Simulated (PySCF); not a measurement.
Gas-phase reaction: 2 Al(CH3)2OH → Al2O2 + 2 H + 4 CH3

Energies from PySCF, thermal terms from the rigid-rotor harmonic-oscillator model, ideal gas at 1 bar. S°(298 K) at PBE0/def2-TZVP differs from the NASA 1993 table for Al2O2 (-11 J/mol/K); whether the harmonic model or the table's entry is off was not settled. † marks an energy on the PBE0/def2-TZVP geometry and frequencies; other levels use their own. MP2 freezes the core. Open shells (unrestricted): H (multiplicity 2), CH3 (multiplicity 2); the rest are closed-shell singlets. Methyl groups turn as free rotors in Al(CH3)2OH. Al(CH3)2OH: computed as isolated molecules; such fragments, hydroxides, amides, oligomers or adducts are transient or little studied in the gas. MP2 isn't extrapolated to the basis-set limit; its ΔH°(298 K) is 1349.2 kJ in def2-SVP and 1382.1 kJ in def2-TZVPP. The harmonic model lacks anharmonicity and excited electronic states, which grow with temperature; levels with a mode under 35 cm⁻¹ are left out. Strong static correlation: Al2O2.

ΔH° and ΔS° at 298 K: MP2/def2-SVP† 1349 kJ, 588 J/K; PBE/def2-TZVP† 1347 kJ, 588 J/K; PBE0/def2-SVP† 1419 kJ, 588 J/K; PBE0/def2-TZVP 1382 kJ, 588 J/K; r2SCAN/def2-TZVP† 1329 kJ, 588 J/K.

Problem. With the heat capacities included, give log10 K (1 bar) at 800, 1400, 1600, 2000, 2500 K from MP2/def2-SVP†, PBE/def2-TZVP†, PBE0/def2-SVP†, PBE0/def2-TZVP, r2SCAN/def2-TZVP†.

Solution. 
| T (K) | MP2/def2-SVP† | PBE/def2-TZVP† | PBE0/def2-SVP† | PBE0/def2-TZVP | r2SCAN/def2-TZVP† |
|---|---|---|---|---|---|
| 800 | -56.9 | -56.7 | -61.4 | -59.0 | -55.6 |
| 1400 | -19.0 | -18.9 | -21.6 | -20.2 | -18.3 |
| 1600 | -12.8 | -12.7 | -15.0 | -13.8 | -12.1 |
| 2000 | -4.0 | -4.0 | -5.9 | -4.9 | -3.5 |
| 2500 | 2.9 | 2.9 | 1.4 | 2.2 | 3.3 |
